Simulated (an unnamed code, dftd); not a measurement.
Reaction: CHCl3 (chloroform, SMILES ClC(Cl)Cl) → CHCl2 (SMILES Cl[CH]Cl, doublet) + Cl (doublet) (the C-Cl bond breaks)
Each species at its own B3LYP-D3(BJ)/def2-TZVP minimum (unnamed code).

Property: bond dissociation energy (0 K, harmonic B3LYP-D3(BJ) zero-point energies), in kcal/mol. Radicals and triplets start from unrestricted determinants; spin-orbit coupling is neglected. Cores are frozen in correlated methods. Rows without X2C or -DK are non-relativistic. CBS(X,Y): correlation extrapolated as X^-3, Hartree-Fock from the larger set (Q,5: extrapolated as (X+1)exp(-9√X)). A bracket is a step between two methods taken in the basis named. The functionals are non-relativistic, so their misses hold any scalar relativity. 'core' is core correlation in cc-pwCVTZ (1s frozen past Ne), 'X2C' scalar relativity in cc-pVTZ-DK, both at CCSD(T).

```json
[
 {"level": "r2SCAN-D4/def2-TZVPD", "program": "unnamed code + dftd4", "bond dissociation energy (kcal/mol)": "69.7", "difference against the last row": "-4.8"},
 {"level": "PBE0-D3(BJ)/def2-TZVPD", "program": "unnamed code + dftd3", "bond dissociation energy (kcal/mol)": "71.6", "difference against the last row": "-2.9"},
 {"level": "wB97M-V/def2-TZVPD", "program": "unnamed code", "bond dissociation energy (kcal/mol)": "74.1", "difference against the last row": "-0.4"},
 {"level": "CCSD(T)/cc-pV(Q+d)Z", "program": "unnamed code", "bond dissociation energy (kcal/mol)": "72.6", "difference against the last row": "-1.9"},
 {"level": "CCSDT(Q)/cc-pV(D+d)Z", "program": "unnamed code", "bond dissociation energy (kcal/mol)": "65.2", "difference against the last row": "-9.3"},
 {"level": "CCSD(T)/CBS(cc-pV(Q+d)Z,cc-pV(5+d)Z) + [CCSDT(Q) - CCSD(T)]/cc-pV(D+d)Z + core + X2C", "program": "unnamed code", "bond dissociation energy (kcal/mol)": "74.5", "difference against the last row": "0.0"}
]
```
